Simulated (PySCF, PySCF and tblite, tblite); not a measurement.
# ethylene glycol (C2H6O2): conformers and averaged spectra, part 3 of 4

PySCF and tblite. Atoms count from 0. The steps go on from the part before.

## Step 18: Shieldings, conformer 5: PBE0/pcSseg-2

Job settings and geometry (Å):

```
{"job": {"xc": "PBE0", "basis": "pcSseg-2", "kind": "nmr", "pop": false}, "charge": 0, "multiplicity": 1}
O     -0.980279     0.104636     1.245289
C     -0.677475    -0.534477     0.029891
C      0.723774    -0.186863    -0.437664
O      0.901265     1.205633    -0.519592
H     -1.158142     1.027247     1.037500
H     -1.406670    -0.264024    -0.758313
H     -0.761450    -1.621177     0.194086
H      0.900834    -0.605397    -1.441812
H      1.464496    -0.646569     0.245114
H      1.002530     1.525643     0.382972
```

The program printed:

```text
coarse grid: 8064 points
cycle   1  E = -229.9824459541  dE =  4.161e-01  |g| = 8.161e-01  |ddm| = 1.941e+00
cycle   2  E = -229.8372734815  dE =  1.452e-01  |g| = 1.219e+00  |ddm| = 1.265e+00
cycle   3  E = -230.0998192047  dE = -2.625e-01  |g| = 7.238e-02  |ddm| = 8.588e-01
cycle   4  E = -230.1007021144  dE = -8.829e-04  |g| = 2.471e-02  |ddm| = 5.215e-02
cycle   5  E = -230.1008357997  dE = -1.337e-04  |g| = 7.736e-03  |ddm| = 2.070e-02
cycle   6  E = -230.1008483798  dE = -1.258e-05  |g| = 8.374e-04  |ddm| = 7.008e-03
cycle   7  E = -230.1008485398  dE = -1.600e-07  |g| = 1.533e-04  |ddm| = 9.837e-04
final grid: 77064 points
cycle   8  E = -230.0953305858  dE = -7.852e-05  |g| = 8.538e-03  |ddm| = 2.721e-02
cycle   9  E = -230.0953174985  dE =  1.309e-05  |g| = 1.206e-02  |ddm| = 9.917e-03
cycle  10  E = -230.0953444863  dE = -2.699e-05  |g| = 8.725e-04  |ddm| = 5.886e-03
cycle  11  E = -230.0953446164  dE = -1.300e-07  |g| = 3.082e-04  |ddm| = 7.754e-04
cycle  12  E = -230.0953446362  dE = -1.984e-08  |g| = 3.044e-05  |ddm| = 2.414e-04
cycle  13  E = -230.0953446364  dE = -1.589e-10  |g| = 4.931e-06  |ddm| = 3.254e-05
converged SCF energy = -230.0953446364

GIAO shielding tensors (ppm)
atom      isotropic    diamagn.    paramagn.     s11        s22        s33       span
  0 O      314.646     384.087     -69.441    283.609    313.875    346.452     62.843
  1 C      116.186     239.108    -122.922     91.635    110.735    146.189     54.554
  2 C      116.187     239.112    -122.924     91.629    110.742    146.191     54.562
  3 O      314.449     384.083     -69.634    283.302    313.788    346.256     62.954
  4 H       30.210      32.308      -2.097     21.154     27.290     42.188     21.034
  5 H       27.650      29.629      -1.979     22.699     26.950     33.301     10.602
  6 H       27.889      28.822      -0.933     24.056     27.389     32.222      8.166
  7 H       27.890      28.819      -0.929     24.056     27.392     32.223      8.167
  8 H       27.651      29.632      -1.982     22.698     26.951     33.303     10.605
  9 H       30.189      32.271      -2.081     21.137     27.284     42.148     21.012
```

Wall time 17 s (1 thread of Arm Neoverse V2, shared host); peak memory 1 GiB.

In short: HOMO -7.76 eV, LUMO 0.29 eV; dipole 0.15 D.

## Step 19: Single-point energy, conformer 5: PBE0/def2-TZVP

Changed since step 18:

```diff
@@ -1,2 +1,2 @@
-{"job": {"xc": "PBE0", "basis": "pcSseg-2", "kind": "nmr", "pop": false}, "charge": 0, "multiplicity": 1}
+{"job": {"xc": "PBE0", "basis": "def2-TZVP", "kind": "sp"}, "charge": 0, "multiplicity": 1}
 O     -0.980279     0.104636     1.245289
```

The program printed:

```text
coarse grid: 8064 points
cycle   1  E = -229.9790877541  dE =  4.221e-01  |g| = 8.127e-01  |ddm| = 2.130e+00
cycle   2  E = -229.8412289792  dE =  1.379e-01  |g| = 1.209e+00  |ddm| = 1.473e+00
cycle   3  E = -230.0957055125  dE = -2.545e-01  |g| = 6.891e-02  |ddm| = 1.003e+00
cycle   4  E = -230.0965178898  dE = -8.124e-04  |g| = 2.710e-02  |ddm| = 6.284e-02
cycle   5  E = -230.0966819766  dE = -1.641e-04  |g| = 7.157e-03  |ddm| = 2.274e-02
cycle   6  E = -230.0966928687  dE = -1.089e-05  |g| = 7.622e-04  |ddm| = 8.227e-03
cycle   7  E = -230.0966930113  dE = -1.425e-07  |g| = 1.393e-04  |ddm| = 1.010e-03
final grid: 77064 points
cycle   8  E = -230.0916011897  dE = -4.822e-05  |g| = 9.272e-03  |ddm| = 3.115e-02
cycle   9  E = -230.0915851349  dE =  1.605e-05  |g| = 1.322e-02  |ddm| = 1.126e-02
cycle  10  E = -230.0916168443  dE = -3.171e-05  |g| = 8.577e-04  |ddm| = 6.766e-03
cycle  11  E = -230.0916169724  dE = -1.282e-07  |g| = 2.612e-04  |ddm| = 8.630e-04
cycle  12  E = -230.0916169874  dE = -1.498e-08  |g| = 2.711e-05  |ddm| = 2.533e-04
cycle  13  E = -230.0916169876  dE = -1.431e-10  |g| = 4.461e-06  |ddm| = 3.525e-05
converged SCF energy = -230.0916169876
```

Run time: 4.7 s. Hardware: 1 thread of Arm Neoverse V2, shared host; peak memory 0.68 GiB.

This run: HOMO -7.70 eV, LUMO 0.71 eV; dipole 0.05 D.

## Step 20: Shieldings, conformer 6: PBE0/pcSseg-2

Job settings and geometry (Å):

```
{"job": {"xc": "PBE0", "basis": "pcSseg-2", "kind": "nmr", "pop": false}, "charge": 0, "multiplicity": 1}
O      1.519589    -0.521876    -0.838945
C      0.662682     0.165824     0.028347
C     -0.444082    -0.782833     0.449957
O     -1.346940    -0.184903     1.337652
H      2.270464     0.042000    -1.043273
H      0.204497     1.055053    -0.457835
H      1.177049     0.529537     0.939794
H      0.006995    -1.642240     0.969775
H     -0.935154    -1.183298    -0.458742
H     -1.845496     0.481912     0.854805
```

The program printed:

```text
coarse grid: 8064 points
cycle   1  E = -229.9822858924  dE =  4.207e-01  |g| = 8.089e-01  |ddm| = 1.938e+00
cycle   2  E = -229.8489666287  dE =  1.333e-01  |g| = 1.189e+00  |ddm| = 1.421e+00
cycle   3  E = -230.0977795860  dE = -2.488e-01  |g| = 6.309e-02  |ddm| = 9.540e-01
cycle   4  E = -230.0983784015  dE = -5.988e-04  |g| = 2.510e-02  |ddm| = 4.240e-02
cycle   5  E = -230.0985167517  dE = -1.384e-04  |g| = 6.528e-03  |ddm| = 1.983e-02
cycle   6  E = -230.0985256756  dE = -8.924e-06  |g| = 5.967e-04  |ddm| = 4.352e-03
final grid: 77064 points
cycle   7  E = -230.0928455680  dE = -7.599e-05  |g| = 8.651e-03  |ddm| = 2.698e-02
cycle   8  E = -230.0928331740  dE =  1.239e-05  |g| = 1.195e-02  |ddm| = 1.016e-02
cycle   9  E = -230.0928599215  dE = -2.675e-05  |g| = 8.500e-04  |ddm| = 6.077e-03
cycle  10  E = -230.0928600408  dE = -1.194e-07  |g| = 3.140e-04  |ddm| = 7.240e-04
cycle  11  E = -230.0928600610  dE = -2.017e-08  |g| = 3.617e-05  |ddm| = 2.157e-04
cycle  12  E = -230.0928600612  dE = -1.654e-10  |g| = 1.805e-05  |ddm| = 2.981e-05
converged SCF energy = -230.0928600612

GIAO shielding tensors (ppm)
atom      isotropic    diamagn.    paramagn.     s11        s22        s33       span
  0 O      310.612     381.394     -70.782    273.741    277.801    380.294    106.552
  1 C      113.767     239.714    -125.947     88.967     95.227    157.107     68.139
  2 C      116.687     237.989    -121.302     84.972    104.459    160.631     75.659
  3 O      307.193     380.188     -72.995    280.845    285.284    355.451     74.605
  4 H       31.040      30.406       0.634     21.402     27.327     44.392     22.990
  5 H       27.797      31.042      -3.245     24.230     27.954     31.208      6.977
  6 H       27.462      29.773      -2.311     24.208     27.457     30.721      6.513
  7 H       27.668      27.986      -0.318     24.201     27.942     30.861      6.660
  8 H       27.580      29.313      -1.734     23.696     27.838     31.204      7.508
  9 H       31.360      31.404      -0.044     22.366     28.166     43.549     21.183
```

Run time: 17 s. Hardware: 1 thread of Arm Neoverse V2, shared host; peak memory 1 GiB.

Key values: HOMO -8.02 eV, LUMO 0.46 eV; dipole 2.22 D.

## Step 21: Single-point energy, conformer 6: PBE0/def2-TZVP

Changed since step 20:

```diff
@@ -1,2 +1,2 @@
-{"job": {"xc": "PBE0", "basis": "pcSseg-2", "kind": "nmr", "pop": false}, "charge": 0, "multiplicity": 1}
+{"job": {"xc": "PBE0", "basis": "def2-TZVP", "kind": "sp"}, "charge": 0, "multiplicity": 1}
 O      1.519589    -0.521876    -0.838945
```

The program printed:

```text
coarse grid: 8064 points
cycle   1  E = -229.9786483145  dE =  4.269e-01  |g| = 8.056e-01  |ddm| = 2.120e+00
cycle   2  E = -229.8532078474  dE =  1.254e-01  |g| = 1.176e+00  |ddm| = 1.667e+00
cycle   3  E = -230.0934685865  dE = -2.403e-01  |g| = 5.985e-02  |ddm| = 1.104e+00
cycle   4  E = -230.0940057431  dE = -5.372e-04  |g| = 2.747e-02  |ddm| = 5.133e-02
cycle   5  E = -230.0941747073  dE = -1.690e-04  |g| = 5.766e-03  |ddm| = 2.220e-02
cycle   6  E = -230.0941816991  dE = -6.992e-06  |g| = 5.218e-04  |ddm| = 4.493e-03
final grid: 77064 points
cycle   7  E = -230.0889731064  dE = -4.597e-05  |g| = 9.153e-03  |ddm| = 3.389e-02
cycle   8  E = -230.0889589302  dE =  1.418e-05  |g| = 1.270e-02  |ddm| = 1.128e-02
cycle   9  E = -230.0889885191  dE = -2.959e-05  |g| = 8.367e-04  |ddm| = 6.841e-03
cycle  10  E = -230.0889886377  dE = -1.186e-07  |g| = 2.630e-04  |ddm| = 7.998e-04
cycle  11  E = -230.0889886524  dE = -1.473e-08  |g| = 3.247e-05  |ddm| = 2.222e-04
cycle  12  E = -230.0889886526  dE = -1.489e-10  |g| = 1.629e-05  |ddm| = 3.220e-05
converged SCF energy = -230.0889886526
```

Run time: 4.4 s. Hardware: 1 thread of Arm Neoverse V2, shared host; peak memory 0.67 GiB.

Key values: HOMO -7.96 eV, LUMO 0.94 eV; dipole 2.23 D.

## Step 22: Couplings, conformer 1: B3LYP/pcJ-1

Job settings and geometry (Å):

```
{"job": {"xc": "B3LYP", "basis": "pcJ-1", "kind": "j"}, "charge": 0, "multiplicity": 1}
O      1.512548     0.138012    -0.733994
C      0.698003    -0.499877     0.201775
C     -0.763944    -0.226790    -0.092909
O     -0.986314     1.162888    -0.191237
H      1.092498     0.995677    -0.890709
H      0.924066    -0.168788     1.241410
H      0.900501    -1.583359     0.166746
H     -1.419254    -0.705258     0.659902
H     -1.023559    -0.646581    -1.077618
H     -0.925661     1.538730     0.694106
```

The program printed:

```text
coarse grid: 8064 points
cycle   1  E = -230.0821009326  dE =  4.182e-01  |g| = 8.843e-01  |ddm| = 2.252e+00
cycle   2  E = -229.8969336329  dE =  1.852e-01  |g| = 1.363e+00  |ddm| = 1.623e+00
cycle   3  E = -230.2150416661  dE = -3.181e-01  |g| = 8.175e-02  |ddm| = 1.099e+00
cycle   4  E = -230.2161200023  dE = -1.078e-03  |g| = 3.685e-02  |ddm| = 7.508e-02
cycle   5  E = -230.2164268899  dE = -3.069e-04  |g| = 8.348e-03  |ddm| = 3.081e-02
cycle   6  E = -230.2164411966  dE = -1.431e-05  |g| = 6.686e-04  |ddm| = 6.545e-03
cycle   7  E = -230.2164412879  dE = -9.126e-08  |g| = 1.924e-04  |ddm| = 7.622e-04
final grid: 77064 points
cycle   8  E = -230.2673417964  dE = -1.224e-04  |g| = 4.844e-03  |ddm| = 1.372e-02
cycle   9  E = -230.2673392176  dE =  2.579e-06  |g| = 5.615e-03  |ddm| = 6.305e-03
cycle  10  E = -230.2673457431  dE = -6.526e-06  |g| = 8.552e-04  |ddm| = 3.719e-03
cycle  11  E = -230.2673458188  dE = -7.566e-08  |g| = 5.160e-04  |ddm| = 7.991e-04
cycle  12  E = -230.2673458669  dE = -4.815e-08  |g| = 1.864e-05  |ddm| = 3.568e-04
cycle  13  E = -230.2673458670  dE = -4.763e-11  |g| = 7.399e-06  |ddm| = 1.947e-05
converged SCF energy = -230.2673458670

Indirect spin-spin couplings (Hz)
  i      j    bonds     total        FC       PSO       DSO        SD
  0 O    1 C    1     21.176    21.459    -0.185    -0.098         -
  0 O    2 C    2     -0.943    -1.097     0.143     0.010         -
  0 O    4 H    1    -71.684   -60.149   -11.171    -0.364         -
  0 O    5 H    2     -4.743    -4.203    -0.733     0.193         -
  0 O    6 H    2    -13.409   -12.827    -0.727     0.146         -
  0 O    7 H    3     -1.441    -1.571    -0.178     0.308         -
  0 O    8 H    3     -1.115    -0.982    -0.184     0.050         -
  1 C    2 C    1     37.523    38.204    -0.925     0.244         -
  1 C    3 O    2     -0.728    -1.077     0.343     0.006         -
  1 C    4 H    2     -3.445    -3.555     0.537    -0.427         -
  1 C    5 H    1    139.925   138.735     0.200     0.991         -
  1 C    6 H    1    147.769   146.697     0.125     0.947         -
  1 C    7 H    2      5.081     5.207    -0.024    -0.102         -
  1 C    8 H    2     -4.164    -4.056    -0.020    -0.088         -
  1 C    9 H    3      0.038    -0.060     0.175    -0.077         -
  2 C    3 O    1     19.435    20.470    -0.936    -0.099         -
  2 C    4 H    3      4.117     4.182    -0.272     0.208         -
  2 C    5 H    2     -2.513    -2.367    -0.068    -0.078         -
  2 C    6 H    2      1.206     1.295     0.004    -0.093         -
  2 C    7 H    1    142.061   140.966     0.161     0.935         -
  2 C    8 H    1    150.386   149.423    -0.002     0.965         -
  2 C    9 H    2     -2.623    -2.749     0.672    -0.547         -
  3 O    4 H    4      1.486     1.454     0.384    -0.352         -
  3 O    5 H    3     -2.966    -2.749    -0.292     0.074         -
  3 O    6 H    3     -3.151    -3.352    -0.100     0.301         -
  3 O    7 H    2     -2.164    -1.728    -0.648     0.212         -
  3 O    8 H    2    -16.408   -15.747    -0.764     0.103         -
  3 O    9 H    1    -69.798   -57.096   -12.375    -0.327         -
  4 H    5 H    3     -0.854    -0.649     1.408    -1.613         -
  4 H    6 H    3     15.223    15.341     4.258    -4.376         -
  4 H    7 H    4     -0.483    -0.280     1.858    -2.062         -
  4 H    8 H    4     -0.494    -0.323    -0.143    -0.028         -
  5 H    6 H    2    -13.051   -13.099     1.982    -1.933         -
  5 H    7 H    3      2.910     2.961     0.184    -0.234         -
  5 H    8 H    3     12.957    13.118     2.710    -2.871         -
  6 H    7 H    3      0.552     0.630     0.390    -0.468         -
  6 H    8 H    3      3.770     3.819     0.232    -0.281         -
  6 H    9 H    4     -0.869    -0.706     1.902    -2.066         -
  7 H    8 H    2    -13.249   -13.284     2.110    -2.075         -
  7 H    9 H    3      3.473     3.620     0.506    -0.653         -
  8 H    9 H    3     16.766    16.867     4.450    -4.551         -
```

Wall time 9.7 s (1 thread of Arm Neoverse V2, shared host); peak memory 0.72 GiB.

This run: HOMO -7.35 eV, LUMO 0.67 eV; dipole 2.46 D.

## Step 23: Couplings, conformer 2: B3LYP/pcJ-1

Job settings and geometry (Å):

```
{"job": {"xc": "B3LYP", "basis": "pcJ-1", "kind": "j"}, "charge": 0, "multiplicity": 1}
O      1.276150     0.615994    -0.465739
C      0.614461    -0.440988     0.190573
C     -0.595550    -0.771694    -0.654756
O     -1.404196     0.353729    -0.826001
H      1.914141     1.010716     0.135163
H      0.276348    -0.136934     1.199901
H      1.261638    -1.333746     0.299773
H     -1.191591    -1.557176    -0.162922
H     -0.246703    -1.182006    -1.625508
H     -0.795338     1.065906    -1.062984
```

The program printed:

```text
coarse grid: 8064 points
cycle   1  E = -230.0840821956  dE =  4.211e-01  |g| = 8.811e-01  |ddm| = 2.254e+00
cycle   2  E = -229.9059508003  dE =  1.781e-01  |g| = 1.347e+00  |ddm| = 1.609e+00
cycle   3  E = -230.2160653615  dE = -3.101e-01  |g| = 7.552e-02  |ddm| = 1.090e+00
cycle   4  E = -230.2169457384  dE = -8.804e-04  |g| = 3.571e-02  |ddm| = 6.732e-02
cycle   5  E = -230.2172288881  dE = -2.831e-04  |g| = 8.466e-03  |ddm| = 2.944e-02
cycle   6  E = -230.2172431323  dE = -1.424e-05  |g| = 1.657e-03  |ddm| = 6.733e-03
cycle   7  E = -230.2172435008  dE = -3.685e-07  |g| = 7.518e-04  |ddm| = 1.445e-03
final grid: 77064 points
cycle   8  E = -230.2675321234  dE = -1.216e-04  |g| = 5.566e-03  |ddm| = 1.362e-02
cycle   9  E = -230.2675281155  dE =  4.008e-06  |g| = 6.835e-03  |ddm| = 7.349e-03
cycle  10  E = -230.2675375878  dE = -9.472e-06  |g| = 8.304e-04  |ddm| = 4.359e-03
cycle  11  E = -230.2675376471  dE = -5.927e-08  |g| = 5.418e-04  |ddm| = 8.171e-04
cycle  12  E = -230.2675377014  dE = -5.434e-08  |g| = 1.598e-05  |ddm| = 3.770e-04
cycle  13  E = -230.2675377014  dE = -3.922e-11  |g| = 4.452e-06  |ddm| = 1.614e-05
converged SCF energy = -230.2675377014

Indirect spin-spin couplings (Hz)
  i      j    bonds     total        FC       PSO       DSO        SD
  0 O    1 C    1     18.545    19.777    -1.131    -0.101         -
  0 O    2 C    2     -7.419    -7.438     0.029    -0.010         -
  0 O    4 H    1    -76.990   -64.438   -12.235    -0.317         -
  0 O    5 H    2     -1.991    -1.547    -0.640     0.195         -
  0 O    6 H    2     -3.978    -3.523    -0.652     0.197         -
  0 O    7 H    3     -9.691    -9.748    -0.236     0.293         -
  0 O    8 H    3     -2.811    -2.642    -0.164    -0.005         -
  0 O    9 H    4      1.360     1.377     0.355    -0.373         -
  1 C    2 C    1     40.197    40.887    -0.935     0.245         -
  1 C    3 O    2     -1.110    -1.264     0.144     0.011         -
  1 C    4 H    2     -2.322    -2.361     0.643    -0.603         -
  1 C    5 H    1    143.588   142.498     0.117     0.973         -
  1 C    6 H    1    144.072   143.009     0.126     0.937         -
  1 C    7 H    2      1.805     1.918    -0.026    -0.087         -
  1 C    8 H    2     -2.968    -2.824    -0.066    -0.078         -
  1 C    9 H    3      3.231     3.322    -0.219     0.128         -
  2 C    3 O    1     21.531    21.951    -0.321    -0.099         -
  2 C    4 H    3      9.038     9.106     0.688    -0.756         -
  2 C    5 H    2     -4.988    -4.880    -0.031    -0.078         -
  2 C    6 H    2      1.951     2.045    -0.007    -0.087         -
  2 C    7 H    1    146.809   145.722     0.135     0.952         -
  2 C    8 H    1    145.213   144.122     0.100     0.991         -
  2 C    9 H    2     -3.683    -3.793     0.532    -0.423         -
  3 O    4 H    4     -0.409    -0.432    -0.280     0.303         -
  3 O    5 H    3     -1.028    -0.914    -0.160     0.046         -
  3 O    6 H    3     -2.203    -2.344    -0.166     0.308         -
  3 O    7 H    2    -13.526   -12.923    -0.744     0.141         -
  3 O    8 H    2     -3.945    -3.456    -0.685     0.197         -
  3 O    9 H    1    -71.954   -60.345   -11.250    -0.360         -
  4 H    5 H    3      3.194     3.366     0.303    -0.475         -
  4 H    6 H    3     -0.421    -0.178     1.405    -1.647         -
  4 H    7 H    4      2.503     2.655     2.414    -2.566         -
  4 H    8 H    4     -0.609    -0.472     2.663    -2.800         -
  5 H    6 H    2     -8.411    -8.464     2.142    -2.089         -
  5 H    7 H    3      3.552     3.603     0.164    -0.215         -
  5 H    8 H    3     12.262    12.420     2.719    -2.878         -
  5 H    9 H    4     -0.474    -0.264     0.200    -0.409         -
  6 H    7 H    3      0.869     0.946     0.347    -0.424         -
  6 H    8 H    3      2.970     3.016     0.132    -0.178         -
  6 H    9 H    4     -0.644    -0.439     1.876    -2.080         -
  7 H    8 H    2    -12.802   -12.843     2.059    -2.018         -
  7 H    9 H    3     15.885    15.992     4.354    -4.461         -
  8 H    9 H    3     -0.240    -0.042     1.058    -1.257         -
```

It took 9.7 s on 1 thread of Arm Neoverse V2, shared host; peak memory 0.72 GiB.

Key values: HOMO -7.32 eV, LUMO 0.77 eV; dipole 2.72 D.

(Part 3 of 4 ends here.)
